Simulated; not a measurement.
Species: C₅H₉O, net charge 0, doublet state. SMILES: CC[CH]C(C)=O
Structure (B3LYP-D3(BJ)/def2-TZVP minimum search):
```xyz
15

C      2.4421     0.5218    -0.5962
C      1.4996    -0.0706     0.4667
C      0.1409     0.5134     0.4021
C     -1.0253    -0.2522     0.0479
O     -0.9462    -1.4543    -0.2138
C     -2.3562     0.4719     0.0014
H      2.5273     1.6053    -0.4928
H      2.0748     0.3049    -1.6000
H      3.4405     0.0930    -0.4987
H      1.4265    -1.1511     0.3450
H      1.9272     0.1264     1.4575
H      0.0211     1.5748     0.5977
H     -2.3322     1.2693    -0.7455
H     -2.5768     0.9377     0.9648
H     -3.1458    -0.2322    -0.2498
```
Charge 0, spin multiplicity 2.

Wanted: enthalpy of formation at 298 K, in kcal/mol. Terms: non-relativistic; six Cartesian d functions in 6-31G* and its kin unless marked 5d; no dispersion term unless named; spin-orbit terms left out; open shells spin-unrestricted. First-principles rows: single points at B3LYP-D3(BJ) geometries, with unscaled harmonic terms from B3LYP/6-31G* at its own minima, enthalpies of formation by atomisation with measured atoms.

| species | coefficient | E at B3LYP/6-31G*, Eh | E at B3LYP/def2-TZVPD, Eh | H(298 K) - E, kcal/mol |
|---|---|---|---|---|
| CC[CH]C(C)=O | +1 | -271.13271 | -271.24409 | 86.08 |
| C atom | -5 | -37.84628 | -37.85953 | - |
| H atom | -9 | -0.50027 | -0.50215 | - |
| O atom | -1 | -75.06062 | -75.09698 | - |

The atoms take no thermal term, since their enthalpies of formation at 0 K are used: the result is the sum of coefficient times E, plus the molecule's thermal term, plus number times (enthalpy of formation minus H(298) - H(0)) over the atoms. Measured values of the atoms (G2/97 table in ASE), kcal/mol:

```json
[
 {"atom": "C", "number": "5", "enthalpy of formation of the gas at 0 K": "169.98", "H(298) - H(0) of the element's standard state": "0.25"},
 {"atom": "H", "number": "9", "enthalpy of formation of the gas at 0 K": "51.63", "H(298) - H(0) of the element's standard state": "1.01"},
 {"atom": "O", "number": "1", "enthalpy of formation of the gas at 0 K": "58.99", "H(298) - H(0) of the element's standard state": "1.04"}
]
```

 1 Eh = 627.5095 kcal/mol.

Work the quantity out at each level.


- B3LYP/6-31G*: the sum of coefficient times E is -2.33826 Eh, or -1467.28 kcal/mol; the thermal terms add 86.08; the atoms' measured terms add 1362.18. Result: -19.0 kcal/mol.
- B3LYP/def2-TZVPD: the sum of coefficient times E is -2.33011 Eh, or -1462.17 kcal/mol; the thermal terms add 86.08; the atoms' measured terms add 1362.18. Result: -13.9 kcal/mol.
